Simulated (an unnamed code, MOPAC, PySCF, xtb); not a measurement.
Complex: HF (SMILES F) (first 2 atoms) with HF (SMILES F); geometry from B3LYP-D3(BJ)/def2-TZVP.
(charge 0, multiplicity 1):
```xyz
4

F     -0.084     0.717    -0.149
H     -0.048     0.551     0.767
F      0.356    -0.066     2.415
H      1.031    -0.703     2.412
```

| level | interaction energy (kcal/mol) | minus CCSD(T)/CBS(aug-cc-pVTZ, aug-cc-pVQZ) | cost |
|---|---|---|---|
| GFN-FF | -4.62 | 0.08 | - |
| AM1 | -2.10 | 2.60 | - |
| PM3 | -5.32 | -0.62 | - |
| GFN1-xTB | -4.44 | 0.26 | - |
| HF/aug-cc-pVDZ | -3.79 | 0.91 | - |
| BLYP/def2-TZVPPD | -3.93 | 0.77 | ×0.9 |
| BLYP-D4/def2-TZVPPD | -4.37 | 0.33 | ×0.9 |
| BP86/6-31G* (no counterpoise) | -7.64 | -2.94 | - |
| revPBE-D4/def2-TZVPPD | -3.78 | 0.92 | ×0.8 |
| r2SCAN-D3(BJ)/def2-TZVPPD | -5.13 | -0.43 | ×2 |
| B3LYP/6-31G* | -5.42 | -0.72 | - |
| B3LYP/6-311+G** (no counterpoise) | -5.05 | -0.35 | - |
| B3LYP-D4/def2-TZVPPD | -4.76 | -0.06 | ×1 |
| BHLYP/def2-TZVPPD | -5.03 | -0.33 | ×1 |
| M06-2X/def2-TZVPPD | -4.92 | -0.22 | - |
| CAM-B3LYP-D4/def2-TZVPPD | -5.35 | -0.65 | ×2 |
| B2PLYP-D3(BJ)/def2-TZVPPD | -4.65 | 0.05 | ×2 |
| CCSD/aug-cc-pVTZ | -4.21 | 0.49 | - |
| CCSD(T)/aug-cc-pVTZ | -4.37 | 0.33 | ×20 |
| CCSD(T)/CBS(aug-cc-pVTZ, aug-cc-pVQZ) | -4.70 | 0.00 | ×100* |

 The comparison column counts from a level with limits of its own.

The rows run from -7.64 (BP86/6-31G* (no counterpoise)) to -2.10 kcal/mol (AM1). The dispersion term adds -0.44 in BLYP-D4. The 3 functionals in def2-TZVPPD without D3 or D4 span 1.10, from BHLYP to BLYP.

Interaction energies are E(AB) − E(A) − E(B) at the monomers' geometry in the complex; basis-set methods are counterpoise corrected. Rows marked so take none.

Frozen-core correlation. CBS(a, b) extrapolates the correlation energy as X⁻³ and adds the Hartree–Fock energy of set b. Rows in 6-311+G**, 6-31G* carry no dispersion term and start afresh at each structure (6-31G* with six Cartesian d functions). The state that AM1, PM3 reach isn't checked.

Programs: unnamed code (Gaussian orbitals); MOPAC for AM1, PM3 (differences of heats of formation); PySCF for 6-311+G** rows, 6-31G* rows, M06-2X, the dispersion terms; xtb for the GFN methods. Each number belongs to the level named beside it.

Costs are rough ratios of core time to PBE/def2-TZVPPD (about 1.9 s over the structures, on one shared machine); a dash marks a level with no comparable run of its own. A star marks coupled-cluster runs past 200 virtual orbitals, where the program's memory plan changes under this machine's limit, so their costs aren't comparable with smaller runs.

The unnamed code is a program for electronic structure.
